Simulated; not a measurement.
Polycrystal shear modulus (GPa) of solids drawn from the class of carbides, at two levels: PBE (plane waves, PAW), and LDA (PAW).

| solid | PBE | LDA |
|---|---|---|
| antifluorite Be2C | 230 | ? |
| rock-salt ZrC | 162 | 177 |
| rock-salt TaC | 219 | 240 |
| rock-salt TiC | 179 | 196 |
| hexagonal WC | 283 | 304 |
| rock-salt HfC | 181 | 197 |
| rock-salt NbC | 203 | 222 |
| 4H SiC | 185 | 192 |
| antifluorite Mg2C (high-pressure phase) | 78.5 | 89.9 |

**Question.** Estimate the withheld LDA value from the other rows.

**Answer.** One way: carry over the typical ratio. The ratios LDA / PBE of the other rows, in order: 1.038, 1.074, 1.088, 1.093, 1.094, 1.095, 1.096, 1.145; median 1.0935. Antifluorite Be2C: 230 × 1.0935 = 252 GPa; the run gives 250 GPa. The ratios spread from 1.038 to 1.145, so such an estimate is rough.

Of 9 rows, LDA is the larger in 9 and the smaller in 0.

The program's runs of these crystals have no spin polarisation.

Spin–orbit coupling is left out, also for the solids with elements from indium on (rock-salt TaC, hexagonal WC, rock-salt HfC); its size isn't shown.

Each level is taken at its own relaxed cell. The program's density-functional and Hartree–Fock values are scalar-relativistic unless marked +SOC, with PAW data made under PBE.
